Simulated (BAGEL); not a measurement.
# triplet C2H3N3 at 3 levels

Aim: a comparison of 3 runs (ROHF/6-31G*, UHF/6-31G*, ROHF/def2-SVP) of triplet C2H3N3. 

The calculation is run with BAGEL 1.2.2.

## 1. The molecule

C2H3N3: 8 atoms, total charge 0, spin state triplet. SMILES of the parent species: `c1nc[nH]n1`. Geometry: relaxed at PBE0-D4/def2-TZVP. That shape belongs to the parent species and isn't relaxed for this state.

Bond lengths: C1–N2 1.355 Å, N2–C3 1.313 Å, C3–N4 1.340 Å, C1–N5 1.316 Å, N4–N5 1.340 Å, C1–H6 1.079 Å, C3–H7 1.080 Å, N4–H8 1.005 Å. Some angles: C1–N2–C3 102.7°, N2–C1–N5 115.0°, N2–C3–N4 109.8°, C3–N4–N5 110.5°, C1–N5–N4 102.0°, N2–C1–H6 123.3°, N5–C1–H6 121.6°, N2–C3–H7 126.7°, N4–C3–H7 123.6°, C3–N4–H8 129.4°.

## 2. A single-point energy at ROHF/6-31G(d) (density fitting with cc-pvqz-jkfit, spherical functions) (run 1)

File input.json:

```json
{ "bagel": [

{
  "title": "molecule",
  "basis": "6-31gs.json",
  "df_basis": "cc-pvqz-jkfit",
  "angstrom": true,
  "geometry": [
    { "atom": "C", "xyz": [   -0.530960,    1.103010,   -0.164660 ] },
    { "atom": "N", "xyz": [    0.765900,    0.955480,    0.199070 ] },
    { "atom": "C", "xyz": [    0.902380,   -0.348850,    0.256780 ] },
    { "atom": "N", "xyz": [   -0.258410,   -0.940460,   -0.057820 ] },
    { "atom": "N", "xyz": [   -1.193820,   -0.021370,   -0.332430 ] },
    { "atom": "H", "xyz": [   -1.000220,    2.063970,   -0.309960 ] },
    { "atom": "H", "xyz": [    1.798670,   -0.892590,    0.514800 ] },
    { "atom": "H", "xyz": [   -0.483540,   -1.919190,   -0.105790 ] }
  ]
},
{
  "title": "rohf",
  "nopen": 2
},
{
  "title": "print",
  "file": "orbitals.molden",
  "orbitals": true
}

]}
```

The basis set 6-31G* is read from a file made from the Basis Set Exchange's data (not shown).

The run is started by

```
BAGEL_NUM_THREADS=1 BAGEL input.json > input.out
```

Log:

```text
* using 1 threads per process

  ===============================================================
  ===============================================================

  *** Geometry ***

  { "atom" : "C", "xyz" : [     -1.003369,      2.084387,     -0.311162 ] },
  { "atom" : "N", "xyz" : [      1.447341,      1.805596,      0.376188 ] },
  { "atom" : "C", "xyz" : [      1.705251,     -0.659231,      0.485244 ] },
  { "atom" : "N", "xyz" : [     -0.488324,     -1.777212,     -0.109264 ] },
  { "atom" : "N", "xyz" : [     -2.255993,     -0.040383,     -0.628202 ] },
  { "atom" : "H", "xyz" : [     -1.890142,      3.900338,     -0.585740 ] },
  { "atom" : "H", "xyz" : [      3.398994,     -1.686751,      0.972831 ] },
  { "atom" : "H", "xyz" : [     -0.913758,     -3.626743,     -0.199914 ] },

  Number of auxiliary basis functions:      683

  Since a DF basis is specified, we compute 2- and 3-index integrals:
    o Being stored without compression. Storage requirement is 0.032 GB

  Number of basis functions:       76
  Number of electrons      :       36

    * METHOD: MOLECULE                             0.47

  *** Open-shell HF ***

  === Nuclear Repulsion ===
   166.5127592568

      * DIIS with orbital gradients will be used.

  === ROHF iteration (6-31gs.json) ===
      0       -240.44880018          0.03659303           0.14
      1       -240.58514012          0.01933681           0.14
      2       -240.60944138          0.01076735           0.22
      3       -240.62287256          0.00230344           0.19
      4       -240.62511543          0.00150553           0.19
      5       -240.62713517          0.00131767           0.18
      6       -240.63059914          0.00107831           0.20
      7       -240.63189049          0.00079261           0.21
      8       -240.63200269          0.00043105           0.20
      9       -240.63264233          0.00036185           0.20
     10       -240.63272039          0.00030540           0.21
     11       -240.63286371          0.00022789           0.21
     12       -240.63301693          0.00017087           0.20
     13       -240.63310559          0.00006948           0.21
     14       -240.63316715          0.00003666           0.21
     15       -240.63319773          0.00001407           0.21
     16       -240.63319901          0.00000750           0.20
     17       -240.63320075          0.00000397           0.21
     18       -240.63319754          0.00000299           0.21
     19       -240.63319819          0.00000184           0.21
     20       -240.63319752          0.00000084           0.20
     21       -240.63319823          0.00000044           0.18
     22       -240.63319890          0.00000020           0.14
     23       -240.63319900          0.00000007           0.14
     24       -240.63319890          0.00000003           0.14
     25       -240.63319888          0.00000001           0.14
     26       -240.63319888          0.00000001           0.15
    * SCF iteration converged.

    * S^2 (ROHF) is 2.0000

    * Permanent dipole moment:
           (    0.050906,     0.763918,     0.002674) a.u.

    * METHOD: ROHF                                 5.21

    * METHOD: PRINT                                0.01

  ===============================================================
```

It took 6.3 s on 1 thread of Intel Xeon 6975P-C (Granite Rapids), shared host; peak memory 0.13 GiB.

## 3. A single-point energy at UHF/6-31G(d) (density fitting with cc-pvqz-jkfit, spherical functions) (run 2)

File calc.json:

```json
{ "bagel": [

{
  "title": "molecule",
  "basis": "6-31gs.json",
  "df_basis": "cc-pvqz-jkfit",
  "angstrom": "true",
  "geometry": [
    { "atom": "C", "xyz": [   -0.530960,    1.103010,   -0.164660 ] },
    { "atom": "N", "xyz": [    0.765900,    0.955480,    0.199070 ] },
    { "atom": "C", "xyz": [    0.902380,   -0.348850,    0.256780 ] },
    { "atom": "N", "xyz": [   -0.258410,   -0.940460,   -0.057820 ] },
    { "atom": "N", "xyz": [   -1.193820,   -0.021370,   -0.332430 ] },
    { "atom": "H", "xyz": [   -1.000220,    2.063970,   -0.309960 ] },
    { "atom": "H", "xyz": [    1.798670,   -0.892590,    0.514800 ] },
    { "atom": "H", "xyz": [   -0.483540,   -1.919190,   -0.105790 ] }
  ]
},
{ "title": "uhf", "nopen": 2 },
{ "title": "print", "file": "orbitals.molden", "orbitals": "true" }

]}
```

The basis set 6-31G* is read from a file made from the Basis Set Exchange's data (not shown).

The run is started by

```
BAGEL_NUM_THREADS=1 BAGEL calc.json > calc.out
```

Log:

```text
* using 1 threads per process

  ===============================================================
  ===============================================================

  *** Geometry ***

  { "atom" : "C", "xyz" : [     -1.003369,      2.084387,     -0.311162 ] },
  { "atom" : "N", "xyz" : [      1.447341,      1.805596,      0.376188 ] },
  { "atom" : "C", "xyz" : [      1.705251,     -0.659231,      0.485244 ] },
  { "atom" : "N", "xyz" : [     -0.488324,     -1.777212,     -0.109264 ] },
  { "atom" : "N", "xyz" : [     -2.255993,     -0.040383,     -0.628202 ] },
  { "atom" : "H", "xyz" : [     -1.890142,      3.900338,     -0.585740 ] },
  { "atom" : "H", "xyz" : [      3.398994,     -1.686751,      0.972831 ] },
  { "atom" : "H", "xyz" : [     -0.913758,     -3.626743,     -0.199914 ] },

  Number of auxiliary basis functions:      683

  Since a DF basis is specified, we compute 2- and 3-index integrals:
    o Being stored without compression. Storage requirement is 0.032 GB

  Number of basis functions:       76
  Number of electrons      :       36

    * METHOD: MOLECULE                             0.65

  *** Open-shell HF ***

  === Nuclear Repulsion ===
   166.5127592568

      * DIIS with orbital gradients will be used.

  === UHF iteration (6-31gs.json) ===
      0       -240.44880018          0.03659303           0.17
      1       -240.60156212          0.01934110           0.17
      2       -240.63386431          0.01046618           0.17
      3       -240.64844686          0.00220828           0.17
      4       -240.65308170          0.00133190           0.17
      5       -240.65614578          0.00109678           0.18
      6       -240.66037993          0.00044005           0.19
      7       -240.66064841          0.00029377           0.19
      8       -240.66074155          0.00016295           0.15
      9       -240.66082320          0.00009677           0.14
     10       -240.66084895          0.00002940           0.13
     11       -240.66085124          0.00001853           0.13
     12       -240.66085216          0.00000866           0.13
     13       -240.66085239          0.00000410           0.13
     14       -240.66085241          0.00000250           0.16
     15       -240.66085242          0.00000114           0.18
     16       -240.66085242          0.00000052           0.17
     17       -240.66085242          0.00000023           0.17
     18       -240.66085242          0.00000012           0.17
     19       -240.66085242          0.00000005           0.17
     20       -240.66085242          0.00000002           0.18
     21       -240.66085242          0.00000001           0.17
     22       -240.66085242          0.00000001           0.18
    * SCF iteration converged.

    * S^2 (UHF) is 2.2375

    * Permanent dipole moment:
           (   -0.116211,     0.901985,    -0.045995) a.u.

    * METHOD: UHF                                  4.02

    * METHOD: PRINT                                0.01

  ===============================================================
```

Wall time 5.4 s (1 thread of Intel Xeon 6975P-C (Granite Rapids), shared host); peak memory 0.13 GiB.

## 4. The energy at ROHF/def2-SVP (density fitting with cc-pvqz-jkfit) (run 3)

File hf.json:

```json
{ "bagel" : [

{
  "title" : "molecule",
  "basis" : "svp",
  "df_basis" : "cc-pvqz-jkfit",
  "angstrom" : true,
  "geometry" : [
    { "atom" : "C", "xyz" : [      -0.530960,       1.103010,      -0.164660 ] },
    { "atom" : "N", "xyz" : [       0.765900,       0.955480,       0.199070 ] },
    { "atom" : "C", "xyz" : [       0.902380,      -0.348850,       0.256780 ] },
    { "atom" : "N", "xyz" : [      -0.258410,      -0.940460,      -0.057820 ] },
    { "atom" : "N", "xyz" : [      -1.193820,      -0.021370,      -0.332430 ] },
    { "atom" : "H", "xyz" : [      -1.000220,       2.063970,      -0.309960 ] },
    { "atom" : "H", "xyz" : [       1.798670,      -0.892590,       0.514800 ] },
    { "atom" : "H", "xyz" : [      -0.483540,      -1.919190,      -0.105790 ] }
  ]
},

{
  "title" : "rohf",
  "nopen" : 2
},

{
  "title" : "print",
  "file" : "orbitals.molden",
  "orbitals" : true
}

]}
```

The run is started by

```
BAGEL_NUM_THREADS=1 BAGEL hf.json > hf.out
```

Log:

```text
* using 1 threads per process

  ===============================================================
  ===============================================================

  *** Geometry ***

  { "atom" : "C", "xyz" : [     -1.003369,      2.084387,     -0.311162 ] },
  { "atom" : "N", "xyz" : [      1.447341,      1.805596,      0.376188 ] },
  { "atom" : "C", "xyz" : [      1.705251,     -0.659231,      0.485244 ] },
  { "atom" : "N", "xyz" : [     -0.488324,     -1.777212,     -0.109264 ] },
  { "atom" : "N", "xyz" : [     -2.255993,     -0.040383,     -0.628202 ] },
  { "atom" : "H", "xyz" : [     -1.890142,      3.900338,     -0.585740 ] },
  { "atom" : "H", "xyz" : [      3.398994,     -1.686751,      0.972831 ] },
  { "atom" : "H", "xyz" : [     -0.913758,     -3.626743,     -0.199914 ] },

  Number of auxiliary basis functions:      683

  Since a DF basis is specified, we compute 2- and 3-index integrals:
    o Being stored without compression. Storage requirement is 0.039 GB

  Number of basis functions:       85
  Number of electrons      :       36

    * METHOD: MOLECULE                             0.55

  *** Open-shell HF ***

  === Nuclear Repulsion ===
   166.5127592568

      * DIIS with orbital gradients will be used.

  === ROHF iteration (svp) ===
      0       -240.30626556          0.02637605           0.19
      1       -240.41453907          0.01440328           0.16
      2       -240.43212378          0.00797478           0.20
      3       -240.44239708          0.00200384           0.23
      4       -240.44483108          0.00139458           0.23
      5       -240.44676341          0.00117364           0.25
      6       -240.45003537          0.00067438           0.22
      7       -240.45143896          0.00041125           0.19
      8       -240.45200450          0.00028834           0.20
      9       -240.45200072          0.00018929           0.23
     10       -240.45207062          0.00014189           0.20
     11       -240.45213329          0.00011077           0.23
     12       -240.45217601          0.00007062           0.18
     13       -240.45222123          0.00004117           0.20
     14       -240.45224641          0.00001748           0.23
     15       -240.45226171          0.00000857           0.23
     16       -240.45226729          0.00000360           0.21
     17       -240.45226296          0.00000143           0.20
     18       -240.45226265          0.00000101           0.23
     19       -240.45226233          0.00000053           0.22
     20       -240.45226257          0.00000018           0.18
     21       -240.45226288          0.00000008           0.16
     22       -240.45226292          0.00000005           0.16
     23       -240.45226291          0.00000002           0.22
     24       -240.45226289          0.00000002           0.22
     25       -240.45226289          0.00000001           0.22
     26       -240.45226290          0.00000001           0.21
    * SCF iteration converged.

    * S^2 (ROHF) is 2.0000

    * Permanent dipole moment:
           (    0.056988,     0.773753,     0.004219) a.u.

    * METHOD: ROHF                                 5.77

    * METHOD: PRINT                                0.01

  ===============================================================
```

It took 6.9 s on 1 thread of Intel Xeon 6975P-C (Granite Rapids), shared host; peak memory 0.14 GiB.

## 5. All runs side by side

```
run                                                                  level  energy (Eh)  dipole moment (D)   ⟨S²⟩  wall time
  1  ROHF/6-31G* (density fitting with cc-pvqz-jkfit, spherical functions)  -240.633199               1.95  2.000      6.3 s
  2   UHF/6-31G* (density fitting with cc-pvqz-jkfit, spherical functions)  -240.660852               2.31  2.237      5.4 s
  3                     ROHF/def2-SVP (density fitting with cc-pvqz-jkfit)  -240.452263               1.97  2.000      6.9 s
```

## 6. What came out

| quantity | value |
| --- | --- |
| run 3: total energy | -240.45226 Eh |
| run 3: dipole moment | 1.97 D |
| run 3: ⟨S²⟩ | 2.000 |

In words: The dipole moment (its size) runs from 1.95 D (ROHF/6-31G*) to 2.31 D (UHF/6-31G*). Spin contamination of the reference: run 2 ⟨S²⟩ = 2.24. All runs together took 19 s, the longest 6.9 s.
